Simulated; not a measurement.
# hcp Na (model structure): properties by level of theory

```csv
level (code),lattice constant a (Å),lattice parameter c (Å)
LDA,3.619,5.901
PBE,3.746,6.111
PBEsol,3.722,6.072
r²SCAN,3.769,6.154
```

The program's density-functional and Hartree–Fock values are scalar-relativistic unless marked +SOC, with PAW data made under PBE.

Static lattice: no zero-point or thermal effects.

A model structure was made by putting elements into a prototype or built by hand; it is no filed structure, need not be a known phase, and can be a saddle point held by its symmetry.

The program is an electronic-structure code.
